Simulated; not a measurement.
Structure relaxation of RuW

All numbers below come from DFT PBE, scalar-relativistic, plane waves, PAW. Cutoff 420 eV, Γ-centred k mesh, Gaussian smearing, no spin polarisation in the final step.

RuW was placed on the nickel arsenide structure type (P6_3/mmc, No. 194), with Ru in place of Ni, W in place of As, at a guessed volume.

```
CELL_PARAMETERS angstrom
3.58218 0.00000 0.00000
-1.79109 3.10226 0.00000
0.00000 0.00000 5.11740
ATOMIC_POSITIONS crystal
Ru 0.00000 0.00000 0.00000
Ru 0.00000 0.00000 0.50000
W 0.33333 0.66667 0.25000
W 0.66667 0.33333 0.75000
```

Steps on the 6×6×4 mesh (4 atoms). 5 of 5 steps are shown, and the free energy counts from the last. Trial steps that were taken back and renewals of the plane-wave basis can be among the rows.

| step | ΔF (meV/atom) | V (Å³/atom) | P (GPa) |
| --- | --- | --- | --- |
| 1 | 534.0 | 14.22 | 67.86 |
| 2 | 33.4 | 16.41 | 11.75 |
| 3 | 3.7 | 16.99 | 2.73 |
| 4 | 2.0 | 17.19 | -0.18 |
| 5 | 0.0 | 17.19 | -0.04 |

A final relaxation ran on a 12×12×10 mesh. The relaxed crystal, P6_3/mmc (No. 194):

Space group P6_3/mmc (No. 194). a = 3.849 Å, b = 3.849 Å, c = 5.349 Å, α = 90.00°, β = 90.00°, γ = 120.00°
```json
{"atom": "Ru", "site": "2a", "symmetry": "-3m.", "x": "0.0000", "y": "0.0000", "z": "0.0000"}
{"atom": "W", "site": "2c", "symmetry": "-6m2", "x": "0.3333", "y": "0.6667", "z": "0.2500"}
```

```
Volume per atom          : 17.16 Å³
Density                  : 13.78 g/cm³
Energy over the elements : 0.74 eV/atom
Gap on the 12×12×10 mesh : 0 eV (a metal)
```

The zero of energy is the elements' standard structures at the same level; no fitted shifts are applied.

The final run used a 12×12×10 mesh on its 4-atom cell and 0.10 eV smearing. For metals, differences of a few meV/atom aren't resolved. Spin–orbit coupling is left out.

Symmetry constrained the relaxation, so the result can be a saddle point.

Cost: 3 runs of about 0.64 core-minutes in all, on Intel Xeon 6975P-C (Granite Rapids) (shared hosts).